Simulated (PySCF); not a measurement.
Lewis adducts of Ga(H)3. All species are isolated molecules in the gas phase. One relaxed conformer stands for each flexible species; it need not be the lowest. Strings in code marks are SMILES.

Calculation: ωB97X-D3(BJ)/def2-TZVP // PBE0-D3(BJ)/def2-SVP (PySCF). All candidates: neutral, multiplicity 1. Delta-SCF ions had no search for a lower state. 

- HOMO = -11.62 eV
- vertical ionisation energy (Delta-SCF) = 12.72 eV
- dipole moment = 2.11 D

Problem. Name which member has these values.
(A) `c1ccncc1`
(B) `O`
(C) [Ga(H)3(N(CH3)3)]
(D) `COC`

Solution. B, `O`. The others give [Ga(H)3(N(CH3)3)]: -9.95 eV, 10.00 eV, 4.72 D; `COC`: -9.98 eV, 10.09 eV, 1.20 D; `c1ccncc1`: -9.84 eV, 9.71 eV, 2.23 D
